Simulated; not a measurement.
# NS (doublet): trial inputs and their diagnosis at distance N1–S2 = 2.400 Å

2 inputs are run for NS (doublet) as typed; the log has to tell whether the result can be used and what must change.

Method: the settings change from run to run; program: unnamed code, Gaussian basis.

27 further runs of the same task are left out: 7 for a known fault of the program, 17 that didn't finish, 3 set aside as unsound or not needed.

## (1) The geometry

The geometry derives from a PBE0/def2-TZVP stationary point (not a proven minimum). One bond is set to the value named and the two fragments are kept rigid.

2 atoms, charge 0, spin multiplicity 2.

Atoms are counted from 1 here; the program's logs count them from 0.

No contacts short enough for the rule that draws bonds.

## (2) Input 1

The input, in.yaml:

```yaml
crystal:
  periodic: [false, false, false]
  atoms:
    - {symbol: N, position_ang: [0.000000, 0.000000, 0.000000]}
    - {symbol: S, position_ang: [0.000000, 0.000000, 2.400000]}
basis:
  gaussian: {orbitals: def2-SVP}
magnetization: {spin_polarized: false, initial_magnetization: 1}
correlation: {active_space: {window: {electrons: 3, orbitals: 3}, states: [{multiplicity: 2, weights: [-1, 1]}]}}
scf: {lower_state_search: off}
```

The run is started by

```console
dft run in.yaml --threads 1 --pin off --events-out ev --progress --plain --max-ram 2393MiB
```

The log of the run:

```text
Error: set 0 asks for 2 states and needs as many positive weights; it has [-1.0, 1.0]
```

It took 0.03 s on 1 thread of Intel Xeon Platinum 8488C, shared host.

**Diagnosis.** The run was refused. The list of states asked for (weights, spin or count) can't be met. Cure: mend what the message names.

## (3) Input 2

The input, in.yaml:

```yaml
crystal:
  periodic: [false, false, false]
  atoms:
    - {symbol: N, position_ang: [0.000000, 0.000000, 0.000000]}
    - {symbol: S, position_ang: [0.000000, 0.000000, 2.400000]}
basis:
  gaussian: {orbitals: 6-31G}
magnetization: {spin_polarized: false, initial_magnetization: 1}
hamiltonian: {xc: r2scan}
correlation: {method: fic_mrcisd_q, electrons: outside_noble_gas, active_space: {window: {electrons: 3, orbitals: 3}}}
```

Same command.

The log of the run:

```text
Error: invalid value for `correlation.active_space`: it starts from restricted Hartree–Fock orbitals; set hamiltonian.xc: hf without magnetization.spin_polarized
```

Wall time 0.03 s (1 thread of Intel Xeon Platinum 8488C, shared host).

Diagnosis: The run was refused. An active space is asked on a functional's orbitals. Fix: start from Hartree-Fock.

## (4) Summary

```tsv
input	level	ended	cause	time
1	CASSCF(3,3)/def2-SVP	refused	the list of states asked for (weights, spin or count) can't be met	0.03 s
2	MRCISD+Q(3,3)/6-31G	refused	an active space is asked on a functional's orbitals	0.03 s
```

2 refused.
